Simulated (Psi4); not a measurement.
# P2H2 (phosphanylidenephosphane) at PBEh-3c/def2-mSVP (density fitting)

What is the vertical singlet–triplet gap of P2H2 (phosphanylidenephosphane) at PBEh-3c/def2-mSVP (density fitting)? Input form: a Python script.

Program for the calculation: Psi4 1.11.

4 further runs of the same task are left out: 1 that didn't finish, 3 set aside as unsound or not needed.

## 1. The molecule

The species is P2H2 (4 atoms), meant as a singlet with charge 0. SMILES: `[H]/P=P/[H]`. The coordinates come from a GFN2-xTB relaxation.

Bond lengths: P1–P2 2.016 Å, P1–H3 1.403 Å, P2–H4 1.403 Å. Angles: P1–P2–H4 94.8°, P2–P1–H3 94.8°.

## 2. A single-point energy at PBEh-3c/def2-mSVP (density fitting)

The input, calc.py:

```python
import psi4

psi4.set_memory('1600 MB')
psi4.set_num_threads(1)
psi4.core.set_output_file('h2p2.out', False)

m = psi4.geometry("""
0 1
P
P 1 2.015516
H 1 1.402967 2 94.83087
H 2 1.403168 1 94.83807 3 179.99768
units angstrom
""")

options = {'reference': 'rks'}
psi4.set_options(options)

e, wfn = psi4.energy('pbeh-3c', return_wfn=True)
print(f'pbeh-3c energy: {e:.10f} Eh')
```

On the command line:

```console
$ python calc.py
```

h2p2.out:

```text
[...]
  Running in c1 symmetry.
[...]
  Nuclear repulsion =   76.759445097286701
[...]
  Multiplicity = 1
[...]
  Nalpha       = 16
  Nbeta        = 16
[...]
    Number of basis functions: 40
[...]
   @DF-RKS iter   1:  -683.04331939518374   -3.06645e-01   4.41198e-03 DIIS/ADIIS
[...]
   @DF-RKS iter   7:  -683.06397597253385   -1.51226e-09   6.68702e-07 DIIS
[...]
    Orbital Energies [Eh]
    ---------------------
    Doubly Occupied:
       1A    -77.754080     2A    -77.753954     3A     -6.832138
       4A     -6.831931     5A     -4.922736     6A     -4.922650
       7A     -4.921965     8A     -4.921525     9A     -4.919448
      10A     -4.918902    11A     -0.773152    12A     -0.612367
      13A     -0.413281    14A     -0.411945    15A     -0.315461
      16A     -0.302995
[...]
  @DF-RKS Final Energy:  -683.06397597253385
   => Energetics <=
    Nuclear Repulsion Energy =             76.7594450972867008
    One-Electron Energy =               -1097.5045031341410322
    Two-Electron Energy =                 364.9938575857565866
    DFT Exchange-Correlation Energy =     -27.3144793466053244
    Empirical Dispersion Energy =           0.0017038251692027
    VV10 Nonlocal Energy =                  0.0000000000000000
    Total Energy =                       -683.0639759725338536
[...]
 Multipole Moments:
 ------------------------------------------------------------------------------------
     Multipole            Electronic (a.u.)      Nuclear  (a.u.)        Total (a.u.)
 ------------------------------------------------------------------------------------
 L = 1.  Multiply by 2.5417464519 to convert [e a0] to [Debye]
 Dipole X            :          0.0000533           -0.0000530            0.0000003
 Dipole Y            :          0.0002307           -0.0001737            0.0000570
 Dipole Z            :         -0.0002098            0.0001805           -0.0000293
 Magnitude           :                                                    0.0000641
[...]
```

The script printed:

```text
pbeh-3c energy: -683.0639759725 Eh
```

Run time: 5.1 s. Hardware: 1 thread of Intel Xeon Platinum 8259CL at 2.50GHz (Skylake/Cascade Lake), shared host; peak memory 0.3 GiB.

## 3. The triplet

The input, h2p2.sdf:

```

     RDKit          3D

  4  3  0  0  0  0  0  0  0  0999 V2000
   -0.0244   -1.0036    0.0883 P   0  0  0  0  0  2  0  0  0  0  0  0
    0.0244    1.0035   -0.0883 P   0  0  0  0  0  2  0  0  0  0  0  0
    1.0373   -1.0676    1.0033 H   0  0  0  0  0  0  0  0  0  0  0  0
   -1.0373    1.0677   -1.0034 H   0  0  0  0  0  0  0  0  0  0  0  0
  2  1  1  0
  3  1  1  0
  4  2  1  0
M  RAD  2   1   2   2   2
M  END
$$$$
```

The input, h2p2.py:

```python
import psi4
from rdkit import Chem

psi4.set_memory(1600000000)
psi4.set_num_threads(1)
psi4.core.set_output_file('psi4.out', False)

rd = Chem.SDMolSupplier('h2p2.sdf', removeHs=False, sanitize=False)[0]
xyz = rd.GetConformer().GetPositions()
atoms = '\n'.join(f'{a.GetSymbol()} {x:.4f} {y:.4f} {z:.4f}' for a, (x, y, z) in zip(rd.GetAtoms(), xyz))
geom = psi4.geometry('0 3\n' + atoms + '')

options = {'reference': 'uks'}
psi4.set_options(options)

e_tot, wfn = psi4.energy('pbeh-3c', return_wfn=True)
print(f'total energy {e_tot:.8f} hartree = {e_tot * 27.211386:.5f} eV')
```

On the command line:

```console
$ python h2p2.py
```

psi4.out:

```text
[...]
  Running in c1 symmetry.
[...]
  Nuclear repulsion =   76.761432509908502
[...]
  Multiplicity = 3
[...]
  Nalpha       = 17
  Nbeta        = 15
[...]
    Number of basis functions: 40
[...]
   @DF-UKS iter   1:  -682.94803930060607   -2.11297e-01   5.01622e-03 ADIIS/DIIS
[...]
   @DF-UKS iter   9:  -682.97973524202234   -2.07378e-08   9.69737e-07 DIIS
[...]
   @S^2 Observed:                2.017706796E+00
[...]
    Orbital Energies [Eh]
    ---------------------
    Alpha Occupied:
       1A    -77.755868     2A    -77.755742     3A     -6.834808
       4A     -6.834626     5A     -4.930102     6A     -4.929220
       7A     -4.924351     8A     -4.924274     9A     -4.923103
      10A     -4.922983    11A     -0.786058    12A     -0.635504
      13A     -0.440007    14A     -0.418758    15A     -0.346485
      16A     -0.342401    17A     -0.216758
    Alpha Virtual:
      18A      0.046262    19A      0.063994    20A      0.120355
      21A      0.259287    22A      0.333648    23A      0.387037
      24A      0.427874    25A      0.428770    26A      0.504660
[...]
  @DF-UKS Final Energy:  -682.97973524202234
   => Energetics <=
    Nuclear Repulsion Energy =             76.7614325099085022
    One-Electron Energy =               -1097.4098117524538338
    Two-Electron Energy =                 364.9850055827445772
    DFT Exchange-Correlation Energy =     -27.3180654665976164
    Empirical Dispersion Energy =           0.0017038843760503
    VV10 Nonlocal Energy =                  0.0000000000000000
    Total Energy =                       -682.9797352420223433
[...]
 Multipole Moments:
 ------------------------------------------------------------------------------------
     Multipole            Electronic (a.u.)      Nuclear  (a.u.)        Total (a.u.)
 ------------------------------------------------------------------------------------
 L = 1.  Multiply by 2.5417464519 to convert [e a0] to [Debye]
 Dipole X            :          0.0001221            0.0000000            0.0001221
 Dipole Y            :         -0.0001430            0.0001874            0.0000444
 Dipole Z            :         -0.0000270           -0.0000937           -0.0001207
 Magnitude           :                                                    0.0001773
[...]
```

The script printed:

```text
total energy -682.97973524 hartree = -18584.82521 eV
```

Wall time 6.3 s (1 thread of Intel Xeon Platinum 8259CL at 2.50GHz (Skylake/Cascade Lake), shared host); peak memory 0.33 GiB.

## 4. What came out

At PBEh-3c/def2-mSVP (density fitting):

| quantity | value |
| --- | --- |
| singlet: total energy | -683.06398 Eh |
| singlet: dipole moment | 0.00 D |
| singlet: HOMO energy | -8.24 eV |
| singlet: LUMO energy | -2.37 eV |
| singlet: HOMO–LUMO gap | 5.87 eV |
| triplet: total energy | -682.97974 Eh |
| triplet: dipole moment | 0.00 D |
| triplet: HOMO energy (highest over α and β) | -5.90 eV |
| triplet: LUMO energy (lowest over α and β) | -4.57 eV |
| triplet: ⟨S²⟩ | 2.018 |
| vertical energy of the triplet above the singlet | 2.292 eV |

What this shows: At this shape the triplet lies 2.29 eV (221 kJ/mol) above the singlet.
